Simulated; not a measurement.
`FC1C=N1` and `FC1(S)C=N1` differ in one atom or group.

PBE0-D4/def2-TZVP geometries, multiplicity 1. Each molecule was computed in one conformer, which needn't be the lowest.

| property | `FC1C=N1` |
| --- | --- |
| HOMO–LUMO gap (PBE/def2-TZVPP) / eV | 4.43 |
| HOMO–LUMO gap (PBE0/def2-TZVPP) / eV | 7.11 |
| LUMO energy (PBE/def2-TZVPP) / eV | -2.28 |
| HOMO energy (PBE0/def2-TZVPP) / eV | -8.21 |
| size of the dipole moment (B3LYP/def2-TZVPP) / D | 2.61 |
| HOMO energy (B3LYP/def2-TZVPP) / eV | -7.99 |

(1) What does the change do to each property? (Estimate.)

Results:

(1) The program gave:
```json
{"property": "HOMO–LUMO gap (PBE/def2-TZVPP) / eV", "`FC1(S)C=N1`": "3.72", "shift": "-0.71"}
{"property": "HOMO–LUMO gap (PBE0/def2-TZVPP) / eV", "`FC1(S)C=N1`": "6.18", "shift": "-0.93"}
{"property": "LUMO energy (PBE/def2-TZVPP) / eV", "`FC1(S)C=N1`": "-2.53", "shift": "-0.25"}
{"property": "HOMO energy (PBE0/def2-TZVPP) / eV", "`FC1(S)C=N1`": "-7.54", "shift": "0.67"}
{"property": "size of the dipole moment (B3LYP/def2-TZVPP) / D", "`FC1(S)C=N1`": "1.75", "shift": "-0.86"}
{"property": "HOMO energy (B3LYP/def2-TZVPP) / eV", "`FC1(S)C=N1`": "-7.31", "shift": "0.68"}
```

With PBE0 the HOMO rises by 0.67 eV and the LUMO falls by 0.26 eV, so the gap narrows by about 0.93 eV. PBE moves the HOMO by 0.47 eV and ωB97M-V by 0.77 eV. The zero-point energy changes by -3.1 kJ/mol with +3 modes. Dipoles are sizes alone; their direction can turn.

B3LYP here is the variant with VWN-RPA as its local correlation; programs differ in this.

Positive LUMOs are unbound, so they and the gaps depend on the basis.

Wall-clock times of runs on species here (6 to 7 atoms): PBE0-D4/def2-TZVPP single point (2 runs), 1.4 to 3.2 s each; B97M-V/def2-TZVPP single point (2 runs), 4.7 to 10 s each; wB97M-V/def2-TZVPP single point (2 runs), 6 to 13 s each; PBE0-D4/def2-TZVP relaxation (2 runs), 13 to 33 s each; PBE0-D4/def2-TZVP vibrational analysis (2 runs), 44 s to 1.9 min each. They ran on 2 threads of Arm Neoverse V1. The hosts were shared, so the times are rough. The program was a development build.
